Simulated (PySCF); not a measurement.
**C5H5N: electronic structure in real space**

Aim: take C5H5N and localise its valence orbitals, see where an electron leaves and enters and probe its ring current by NICS.

Method: levels as typed in each script, gas phase, geometry from GFN2-xTB; program: PySCF 2.14.0.

## Step 1: The system as given

SMILES `c1ccncc1`, 11 atoms, charge 0, spin multiplicity 1.

Bond lengths: C1–C2 1.386 Å, C1–C6 1.386 Å, C1–H7 1.081 Å, C2–C3 1.387 Å, C2–H8 1.079 Å, C3–N4 1.322 Å, C3–H9 1.083 Å, N4–C5 1.322 Å, C5–C6 1.387 Å, C5–H10 1.083 Å, C6–H11 1.079 Å. Angles: C2–C1–C6 118.7°, C2–C1–H7 120.7°, C6–C1–H7 120.7°, C1–C2–C3 118.2°, C1–C2–H8 121.1°, C3–C2–H8 120.7°, C2–C3–N4 123.4°, C2–C3–H9 121.1°, N4–C3–H9 115.5°, C3–N4–C5 118.1°, N4–C5–C6 123.4°, N4–C5–H10 115.5°, C6–C5–H10 121.1°, C1–C6–C5 118.2°, C1–C6–H11 121.1°, C5–C6–H11 120.7°.

As a file:

```
C    -0.0024    1.3736    0.0000
C    -1.1932    0.6649    0.0000
C    -1.1321   -0.7208    0.0000
N     0.0025   -1.3989    0.0000
C     1.1345   -0.7170    0.0000
C     1.1909    0.6689    0.0000
H    -0.0043    2.4544    0.0000
H    -2.1449    1.1736    0.0000
H    -2.0334   -1.3205    0.0000
H     2.0379   -1.3136    0.0000
H     2.1409    1.1809    0.0000
```

## Step 2: Localised orbitals (HF/6-31g*)

input.py reads:

```python
import numpy as np
from pyscf import gto, scf, dft, lo
from pyscf.data.elements import chemcore

def solve(mol, dm0=None, hcore=None):
    mf = scf.UHF(mol) if mol.spin else scf.RHF(mol)
    mf = mf.density_fit(auxbasis='def2-universal-jkfit')
    mf.conv_tol, mf.max_cycle = 1e-8, 80
    if hcore is not None:
        mf.get_hcore = lambda *args: hcore
    mf.kernel(dm0)
    if not mf.converged:
        mf = mf.newton().run(mf.mo_coeff, mf.mo_occ, max_cycle=30)
    assert mf.converged, 'SCF not converged'
    return mf

mol = gto.M(atom='''
C     -0.00241     1.37360     0.00000
C     -1.19318     0.66485     0.00000
C     -1.13211    -0.72082     0.00000
N      0.00246    -1.39887     0.00000
C      1.13455    -0.71697     0.00000
C      1.19092     0.66889     0.00000
H     -0.00435     2.45444     0.00000
H     -2.14489     1.17360     0.00000
H     -2.03341    -1.32050     0.00000
H      2.03789    -1.31359     0.00000
H      2.14090     1.18087     0.00000
''', basis='6-31g*', charge=0, spin=0, verbose=4)
mf = solve(mol)
occ_all = mf.mo_coeff[:, mf.mo_occ > 0]
occ = occ_all[:, chemcore(mol):]
loc = lo.ibo.ibo(mol, occ, iaos=lo.iao.iao(mol, occ_all))
fock, s = mf.get_fock(), mf.get_ovlp()
ortho = lo.orth_ao(mol, 'meta_lowdin')
ortho = lo.vec_lowdin(lo.iao.iao(mol, occ_all), s)
labels = lo.iao.reference_mol(mol).ao_labels(fmt=None)
vir = lo.vvo.livvo(mol, occ_all, mf.mo_coeff[:, mf.mo_occ == 0])
both = np.hstack([loc, vir])
p = (ortho.T @ s @ both) ** 2
pop = np.array([p[[l[0] == a for l in labels]].sum(0) for a in range(mol.natm)])
spd = np.array([[p[[l[0] == a and l[2][-1] == k for l in labels]].sum(0) for k in 'spd'] for a in range(mol.natm)])
eps = np.einsum('pi,pq,qi->i', both, fock, both)
for i in np.argsort(eps):
    top = np.argsort(-pop[:, i])[:3]
    print('%3d %s %9.4f Eh ' % (i + 1, 'occ' if i < loc.shape[1] else 'vir', eps[i]), '  '.join('%s%d %.3f' % (mol.atom_symbol(a), a + 1, pop[a, i]) for a in top))
np.savez('result.npz', c=both, nocc=loc.shape[1], pop=pop, spd=spd, eps=eps, e=mf.e_tot)
```

The run is started by

```console
OMP_NUM_THREADS=1 python input.py
```

Standard output:

```text
[ENV] PYSCF_TMPDIR <dir>
[ENV] PYSCF_MAX_MEMORY 1375
[INPUT] verbose = 4
[INPUT] num. atoms = 11
[INPUT] num. electrons = 42
[INPUT] charge = 0
[INPUT] spin (= nelec alpha-beta = 2S) = 0
[INPUT] symmetry False subgroup None
[INPUT] Mole.unit = angstrom
[INPUT] Symbol           X                Y                Z      unit          X                Y                Z       unit  Magmom
[INPUT]  1 C     -0.002410000000   1.373600000000   0.000000000000 AA   -0.004554239960   2.595727804703   0.000000000000 Bohr   0.0
[INPUT]  2 C     -1.193180000000   0.664850000000   0.000000000000 AA   -2.254783417309   1.256384413917   0.000000000000 Bohr   0.0
[INPUT]  3 C     -1.132110000000  -0.720820000000   0.000000000000 AA   -2.139377842881  -1.362152385109   0.000000000000 Bohr   0.0
[INPUT]  4 N      0.002460000000  -1.398870000000   0.000000000000 AA    0.004648726266  -2.643481183870   0.000000000000 Bohr   0.0
[INPUT]  5 C      1.134550000000  -0.716970000000   0.000000000000 AA    2.143988774625  -1.354876939529   0.000000000000 Bohr   0.0
[INPUT]  6 C      1.190920000000   0.668890000000   0.000000000000 AA    2.250512636267   1.264018907460   0.000000000000 Bohr   0.0
[INPUT]  7 H     -0.004350000000   2.454440000000   0.000000000000 AA   -0.008220308642   4.638219389177   0.000000000000 Bohr   0.0
[INPUT]  8 H     -2.144890000000   1.173600000000   0.000000000000 AA   -4.053254667318   2.217782579790   0.000000000000 Bohr   0.0
[INPUT]  9 H     -2.033410000000  -1.320500000000   0.000000000000 AA   -3.842587998952  -2.495383347488   0.000000000000 Bohr   0.0
[INPUT] 10 H      2.037890000000  -1.313590000000   0.000000000000 AA    3.851053971990  -2.482325339967   0.000000000000 Bohr   0.0
[INPUT] 11 H      2.140900000000   1.180870000000   0.000000000000 AA    4.045714660081   2.231520888715   0.000000000000 Bohr   0.0

nuclear repulsion = 207.572642102903
number of shells = 46
number of NR pGTOs = 182
number of NR cGTOs = 94
basis = 6-31g*
ecp = {}

******** <class 'pyscf.df.df_jk.DFRHF'> ********
method = DFRHF
initial guess = minao
damping factor = 0
level_shift factor = 0
DIIS = <class 'pyscf.scf.diis.CDIIS'>
diis_start_cycle = 1
diis_space = 8
diis_damp = 0
SCF conv_tol = 1e-08
SCF conv_tol_grad = None
SCF max_cycles = 80
direct_scf = False
Set gradient conv threshold to 0.0001
Initial guess from minao.
******** <class 'pyscf.df.df.DF'> ********
auxbasis = def2-universal-jkfit
init E= -248.45471804922
  HOMO = -0.244923614225695  LUMO = 0.0195355820449321  gap/eV = 7.19630
cycle= 1 E= -246.623432383013  delta_E= 1.83  |g|= 0.449  |ddm|= 3.31
  HOMO = -0.371878439634369  LUMO = 0.103022589454316  gap/eV = 12.92272
cycle= 2 E= -246.686764910565  delta_E= -0.0633  |g|= 0.167  |ddm|= 0.685
  HOMO = -0.338536121285868  LUMO = 0.125952074931793  gap/eV = 12.63937
cycle= 3 E= -246.693133488993  delta_E= -0.00637  |g|= 0.0748  |ddm|= 0.24
  HOMO = -0.342159910071195  LUMO = 0.128145603040784  gap/eV = 12.79766
cycle= 4 E= -246.694661976943  delta_E= -0.00153  |g|= 0.0162  |ddm|= 0.0943
  HOMO = -0.344217443265456  LUMO = 0.12621064422776  gap/eV = 12.80100
cycle= 5 E= -246.69474165813  delta_E= -7.97e-05  |g|= 0.00442  |ddm|= 0.023
  HOMO = -0.343913268532951  LUMO = 0.126528293225479  gap/eV = 12.80137
cycle= 6 E= -246.694752568188  delta_E= -1.09e-05  |g|= 0.00199  |ddm|= 0.00844
  HOMO = -0.343849965946466  LUMO = 0.126795705441916  gap/eV = 12.80692
cycle= 7 E= -246.694755417627  delta_E= -2.85e-06  |g|= 0.000829  |ddm|= 0.00447
  HOMO = -0.343891047622624  LUMO = 0.126743250280288  gap/eV = 12.80661
cycle= 8 E= -246.69475595375  delta_E= -5.36e-07  |g|= 0.000341  |ddm|= 0.0016
  HOMO = -0.343897836923459  LUMO = 0.126760314632746  gap/eV = 12.80726
cycle= 9 E= -246.694756097061  delta_E= -1.43e-07  |g|= 0.000118  |ddm|= 0.000984
  HOMO = -0.343890297525414  LUMO = 0.126760491128558  gap/eV = 12.80706
cycle= 10 E= -246.694756117143  delta_E= -2.01e-08  |g|= 3.95e-05  |ddm|= 0.000419
  HOMO = -0.343892679378849  LUMO = 0.12675650205583  gap/eV = 12.80702
cycle= 11 E= -246.694756118624  delta_E= -1.48e-09  |g|= 9.15e-06  |ddm|= 0.000127
  HOMO = -0.343889437646305  LUMO = 0.126758230399266  gap/eV = 12.80698
Extra cycle  E= -246.694756118663  delta_E= -3.96e-11  |g|= 4.59e-06  |ddm|= 1.51e-05
converged SCF energy = -246.694756118663
 Iterative localization: IB/P4/2x2, 8 iter; Final gradient 6.94e-10
 Iterative localization: IB/P4/2x2, 14 iter; Final gradient 2.63e-09
  4 occ   -0.9579 Eh  N4 0.560  C5 0.434  H9 0.002
  1 occ   -0.9578 Eh  N4 0.560  C3 0.434  H10 0.002
  3 occ   -0.8361 Eh  C6 0.500  C5 0.497  H7 0.002
  2 occ   -0.8361 Eh  C2 0.500  C3 0.497  H7 0.002
  7 occ   -0.8309 Eh  C1 0.500  C2 0.493  H9 0.002
  5 occ   -0.8308 Eh  C1 0.500  C6 0.493  H10 0.002
 10 occ   -0.6960 Eh  C1 0.573  H7 0.421  C2 0.002
  6 occ   -0.6933 Eh  C3 0.575  H9 0.420  C2 0.002
  9 occ   -0.6933 Eh  C5 0.575  H10 0.420  C6 0.002
 12 occ   -0.6889 Eh  C6 0.572  H11 0.421  C5 0.003
  8 occ   -0.6889 Eh  C2 0.572  H8 0.421  C3 0.003
 13 occ   -0.5073 Eh  N4 0.969  C5 0.007  C3 0.007
 11 occ   -0.4590 Eh  N4 0.567  C5 0.196  C3 0.196
 14 occ   -0.4027 Eh  C2 0.517  C3 0.221  C1 0.213
 15 occ   -0.4027 Eh  C6 0.517  C5 0.221  C1 0.213
 28 vir    0.2684 Eh  C1 0.534  C2 0.213  C6 0.213
 23 vir    0.2712 Eh  C3 0.533  C2 0.220  N4 0.197
 29 vir    0.2712 Eh  C5 0.533  C6 0.220  N4 0.197
 21 vir    0.6093 Eh  H7 0.570  C1 0.422  C3 0.002
 25 vir    0.6150 Eh  H9 0.569  C3 0.420  N4 0.006
 16 vir    0.6150 Eh  H10 0.569  C5 0.420  N4 0.006
 24 vir    0.6174 Eh  H11 0.569  C6 0.423  N4 0.002
 17 vir    0.6174 Eh  H8 0.569  C2 0.423  N4 0.002
 22 vir    0.8172 Eh  C3 0.560  N4 0.434  C2 0.003
 27 vir    0.8175 Eh  C5 0.560  N4 0.434  C6 0.003
 18 vir    0.8230 Eh  C6 0.501  C1 0.494  C2 0.002
 26 vir    0.8232 Eh  C2 0.501  C1 0.494  C6 0.002
 19 vir    0.8266 Eh  C3 0.495  C2 0.492  N4 0.011
 20 vir    0.8266 Eh  C5 0.495  C6 0.492  N4 0.011
```

Wall time 2 s (1 thread of Arm Neoverse V1, shared host); peak memory 0.17 GiB.

## Step 3: Analysis of result.npz

Intrinsic bond orbitals (IBO), occupied:

- σ bond N4–C5 (N4 56 %, C5 43 %; −26.1 eV)
- σ bond N4–C3 (N4 56 %, C3 43 %; −26.1 eV)
- σ bond C6–C5 (C6 50 %, C5 50 %; −22.8 eV)
- σ bond C2–C3 (C2 50 %, C3 50 %; −22.8 eV)
- σ bond C1–C2 (C1 50 %, C2 49 %; −22.6 eV)
- σ bond C1–C6 (C1 50 %, C6 49 %; −22.6 eV)
- σ bond C1–H7 (C1 57 %, H7 42 %; −18.9 eV)
- σ bond C3–H9 (C3 57 %, H9 42 %; −18.9 eV)
- σ bond C5–H10 (C5 57 %, H10 42 %; −18.9 eV)
- σ bond C6–H11 (C6 57 %, H11 42 %; −18.8 eV)
- σ bond C2–H8 (C2 57 %, H8 42 %; −18.8 eV)
- lone pair on N4 (sp2.4-type) (N4 97 %; −13.8 eV)
- delocalised π orbital over N4, C5 and C3 (N4 57 %, C5 20 %, C3 20 %; −12.5 eV)
- delocalised π orbital over C2, C3 and C1 (C2 52 %, C3 22 %, C1 21 %; −11.0 eV)
- delocalised π orbital over C6, C5 and C1 (C6 52 %, C5 22 %, C1 21 %; −11.0 eV)

(Continued in part 2 of 3.)
